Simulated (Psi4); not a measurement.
# CH3BO (Borane carbonyl): wB97X/def2-TZVP

Aim: the vertical singlet–triplet gap of CH3BO (Borane carbonyl) at wB97X/def2-TZVP, from 2 runs. 

Program for the calculation: Psi4 1.11.

1 further run of the same task is left out (set aside as unsound or not needed). Runs told in other sessions of the task aren't counted.

## 1. The system as given

CH3BO: 6 atoms, total charge 0, spin state singlet. SMILES: `[BH3-]C#[O+]`. Geometry: relaxed at PBE0-D4/def2-TZVP.

Bond lengths: B1–C2 1.512 Å, C2–O3 1.127 Å, B1–H4 1.209 Å, B1–H5 1.209 Å, B1–H6 1.209 Å. Angles: B1–C2–O3 179.9°, C2–B1–H4 104.6°, C2–B1–H5 104.5°, C2–B1–H6 104.5°, H4–B1–H5 113.9°, H4–B1–H6 113.9°, H5–B1–H6 113.9°.

## 2. The energy at wB97X/def2-TZVP

Contents of calc.in:

```
memory 2200 mb

molecule {
  0 1
  B     -0.275160     0.419730    -0.199910
  C      0.494180    -0.755680     0.359250
  O      1.068320    -1.631140     0.776320
  H     -1.437140     0.121710    -0.050320
  H      0.069540     0.485120    -1.356800
  H      0.080260     1.360240     0.471460
  units angstrom
  symmetry c1
  no_reorient
  no_com
}

set globals {
  basis                def2-TZVP
  puream               true
  e_convergence        1e-09
  d_convergence        1e-08
  scf_type             pk
  dft_radial_points    99
  dft_spherical_points 590
}

energy_value, wavefunction = energy("wb97x", return_wfn=True)
oeprop(wavefunction, "WIBERG_LOWDIN_INDICES", "QUADRUPOLE", "MULLIKEN_CHARGES")
```

Started as:

```console
psi4 -n 1 calc.in calc.out
```

calc.out:

```text
[...]
  Running in c1 symmetry.
[...]
  Nuclear repulsion =   56.830250486033535
[...]
  Multiplicity = 1
[...]
  Nalpha       = 11
  Nbeta        = 11
[...]
    Number of basis functions: 111
[...]
   @RKS iter   1:  -139.89884035624593   -7.71523e-01   3.75668e-03 ADIIS/DIIS
[...]
   @RKS iter  10:  -139.98149943841463   -2.19416e-11   4.84357e-09 DIIS
[...]
    Orbital Energies [Eh]
    ---------------------
    Doubly Occupied:
       1A    -19.333338     2A    -10.434292     3A     -6.793452
       4A     -1.328564     5A     -0.789357     6A     -0.689140
       7A     -0.632043     8A     -0.632037     9A     -0.508749
      10A     -0.441004    11A     -0.441003
[...]
  @RKS Final Energy:  -139.98149943841463
   => Energetics <=
    Nuclear Repulsion Energy =             56.8302504860335347
    One-Electron Energy =                -300.7351895223363272
    Two-Electron Energy =                 117.2219419622874170
    DFT Exchange-Correlation Energy =     -13.2985023643992815
    Empirical Dispersion Energy =           0.0000000000000000
    VV10 Nonlocal Energy =                  0.0000000000000000
    Total Energy =                       -139.9814994384146303
[...]
 Multipole Moments:
 ------------------------------------------------------------------------------------
     Multipole            Electronic (a.u.)      Nuclear  (a.u.)        Total (a.u.)
 ------------------------------------------------------------------------------------
 L = 1.  Multiply by 2.5417464519 to convert [e a0] to [Debye]
 Dipole X            :        -16.4009931           16.7212416            0.3202485
 Dipole Y            :         25.0546439          -25.5443351           -0.4896913
 Dipole Z            :        -11.9197376           12.1525453            0.2328077
 Magnitude           :                                                    0.6297270
 L = 2.  Multiply by 1.3450342976 to convert [e a0^2] to [Debye ang]
 Quadrupole XX       :        -60.9314760           46.6058178          -14.3256582
 Quadrupole XY       :         60.2924989          -59.9608863            0.3316126
[...]
  Mulliken Charges: (a.u.)
   Center  Symbol    Alpha    Beta     Spin     Total
       1     B     2.65903  2.65903  0.00000 -0.31806
       2     C     2.84503  2.84503  0.00000  0.30994
       3     O     4.01637  4.01637  0.00000 -0.03274
       4     H     0.49319  0.49319  0.00000  0.01362
       5     H     0.49319  0.49319  0.00000  0.01362
       6     H     0.49319  0.49319  0.00000  0.01362
   Total alpha = 11.00000, Total beta = 11.00000, Total charge = -0.00000
  Wiberg Bond Indices using Orthogonal Lowdin Orbitals:
[...]
```

It took 19 s on 1 thread of AMD EPYC 7R43 (Zen 3), shared host; peak memory 0.97 GiB.

## 3. The triplet: energy and forces at U-wB97X/def2-TZVP

Contents of ch3bo.dat:

```
memory 2.2 GB

molecule m {
  0 3
  B     -0.275160     0.419730    -0.199910
  C      0.494180    -0.755680     0.359250
  O      1.068320    -1.631140     0.776320
  H     -1.437140     0.121710    -0.050320
  H      0.069540     0.485120    -1.356800
  H      0.080260     1.360240     0.471460
  units angstrom
  symmetry c1
  no_reorient
  no_com
}

set globals {
  basis                def2-TZVP
  reference            uks
  puream               true
  e_convergence        1e-09
  d_convergence        1e-08
  scf_type             pk
  dft_radial_points    99
  dft_spherical_points 590
  maxiter              100
}

energy_value, wavefunction = gradient('wb97x', return_wfn=True)
```

Started as:

```console
psi4 -i ch3bo.dat -o ch3bo.out -n 1
```

ch3bo.out, cut to the lines that bear on the results:

```text
[...]
  Running in c1 symmetry.
[...]
  Nuclear repulsion =   56.830250486033535
[...]
  Multiplicity = 3
[...]
  Nalpha       = 12
  Nbeta        = 10
[...]
    Number of basis functions: 111
[...]
   @UKS iter   1:  -139.64002025533338   -5.12703e-01   3.81752e-03 ADIIS/DIIS
[...]
   @UKS iter  35:  -139.73385904836405    2.61480e-12   7.40045e-09 DIIS
[...]
   @S^2 Observed:                2.013779689E+00
[...]
  @UKS Final Energy:  -139.73385904836405
   => Energetics <=
    Nuclear Repulsion Energy =             56.8302504860335347
    One-Electron Energy =                -301.3190484830797686
    Two-Electron Energy =                 118.0832632347719766
    DFT Exchange-Correlation Energy =     -13.3283242860898223
    Empirical Dispersion Energy =           0.0000000000000000
    VV10 Nonlocal Energy =                  0.0000000000000000
    Total Energy =                       -139.7338590483640530
  UHF NO Occupations:
  HONO-2 :   10  A 1.9972026
  HONO-1 :   11  A 1.0000000
[...]
 Multipole Moments:
 ------------------------------------------------------------------------------------
     Multipole            Electronic (a.u.)      Nuclear  (a.u.)        Total (a.u.)
 ------------------------------------------------------------------------------------
 L = 1.  Multiply by 2.5417464519 to convert [e a0] to [Debye]
 Dipole X            :        -17.0980168           16.7212416           -0.3767752
 Dipole Y            :         26.3568857          -25.5443351            0.8125506
 Dipole Z            :        -12.3631652           12.1525453           -0.2106200
 Magnitude           :                                                    0.9200863
[...]
  -Total Gradient:
     Atom            X                  Y                   Z
    ------   -----------------  -----------------  -----------------
       1       -0.002473328427     0.071120557301     0.016489803919
       2        0.060150775149    -0.088883695028     0.044414756194
       3       -0.074090177225     0.111929665565    -0.054079131064
       4        0.024265503992    -0.021923067183    -0.021901448155
       5       -0.017788793789    -0.032137646606     0.014623209356
       6        0.009892524416    -0.040045812247     0.000420601822
[...]
```

It took 92 s on 1 thread of AMD EPYC 7R43 (Zen 3), shared host; peak memory 0.96 GiB.

## 4. Results

At wB97X/def2-TZVP:

```
                                        quantity          value
                           singlet: total energy  -139.98150 Eh
                          singlet: dipole moment         1.60 D
                            singlet: HOMO energy      -12.00 eV
                            singlet: LUMO energy        0.91 eV
                          singlet: HOMO–LUMO gap       12.92 eV
                           triplet: total energy  -139.73386 Eh
                          triplet: dipole moment         2.34 D
     triplet: HOMO energy (highest over α and β)       -5.26 eV
                                   triplet: ⟨S²⟩          2.014
               triplet: largest force on an atom     7.441 eV/Å
vertical energy of the triplet above the singlet       6.739 eV
```

**Reading.** At this shape the triplet lies 6.74 eV (650 kJ/mol) above the singlet.
